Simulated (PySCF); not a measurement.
Geometry:
```json
{"atom": "C1", "x (Å)": "-0.884", "y (Å)": "-0.696", "z (Å)": "-0.532"}
{"atom": "C2", "x (Å)": "-0.073", "y (Å)": "0.524", "z (Å)": "-0.915"}
{"atom": "C3", "x (Å)": "1.420", "y (Å)": "0.265", "z (Å)": "-0.989"}
{"atom": "N4", "x (Å)": "-0.304", "y (Å)": "1.609", "z (Å)": "0.113"}
{"atom": "O5", "x (Å)": "-0.673", "y (Å)": "2.686", "z (Å)": "-0.290"}
{"atom": "O6", "x (Å)": "-0.083", "y (Å)": "1.325", "z (Å)": "1.268"}
{"atom": "H7", "x (Å)": "-0.566", "y (Å)": "-1.072", "z (Å)": "0.450"}
{"atom": "H8", "x (Å)": "-1.959", "y (Å)": "-0.467", "z (Å)": "-0.491"}
{"atom": "H9", "x (Å)": "-0.731", "y (Å)": "-1.487", "z (Å)": "-1.281"}
{"atom": "H10", "x (Å)": "-0.440", "y (Å)": "0.972", "z (Å)": "-1.848"}
{"atom": "H11", "x (Å)": "1.624", "y (Å)": "-0.489", "z (Å)": "-1.764"}
{"atom": "H12", "x (Å)": "1.790", "y (Å)": "-0.113", "z (Å)": "-0.025"}
{"atom": "H13", "x (Å)": "1.971", "y (Å)": "1.181", "z (Å)": "-1.247"}
```

Geometry: PBE0-D3(BJ)/def2-SVP; GIAO absolute shieldings from PySCF 2.14.0 with density-fitted response routines, gas phase, non-relativistic, averaged over equivalent atoms.

At B97-D/pcSseg-1 (137 basis functions, 14 s wall time on 1 thread of an Arm Neoverse V2, shared host):
| atoms | σ (ppm) |
| --- | --- |
| C2 | 98.5 |
| C1/C3 | 155.6 |
| N4 | -137.5 |
| O5/O6 | -300.6 |
| H10 | 27.21 |
| H7/H8/H9/H11/H12/H13 | 29.94 |

**Question.** Estimate the result of repeating the calculation with KT3/pcSseg-1.

**Answer.** 
```json
{"atoms": "C2", "σ at KT3/pcSseg-1": "104.0", "change": "+5.5"}
{"atoms": "C1/C3", "σ at KT3/pcSseg-1": "159.3", "change": "+3.7"}
{"atoms": "N4", "σ at KT3/pcSseg-1": "-124.5", "change": "+13.0"}
{"atoms": "O5/O6", "σ at KT3/pcSseg-1": "-279.7", "change": "+20.9"}
{"atoms": "H10", "σ at KT3/pcSseg-1": "27.19", "change": "-0.02"}
{"atoms": "H7/H8/H9/H11/H12/H13", "σ at KT3/pcSseg-1": "29.88", "change": "-0.06"}
```

The largest change is at O5/O6 (oxygen bonded to N). Cost: 137 basis functions, 14 s wall time on 1 thread of an Arm Neoverse V2, shared host.
